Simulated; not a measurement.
Molecule: BF, net charge 0, singlet state. SMILES: [B]F
Geometry: optimised at B3LYP-D3(BJ)/def2-TZVP.

Property: atomisation energy (electronic, to ground-state atoms), in kcal/mol. Cores are frozen in the correlated levels unless marked. UHF or UKS for open shells. No spin-orbit coupling. No relativistic terms. FCI takes restricted orbitals. The coupled-cluster limit lacks core correlation, which all-electron functionals hold. Basis-set limits of correlation are two-point, X^-3; Hartree-Fock from the larger set (for Q and 5 zeta extrapolated as (X+1)exp(-9√X)).

```tsv
level	program	atomisation energy (kcal/mol)
HF/aug-cc-pVQZ	unnamed code	137.5
```

Task: Predict the CCSD(T)/CBS(cc-pVQZ,cc-pV5Z) result.

Result: 181.8 kcal/mol
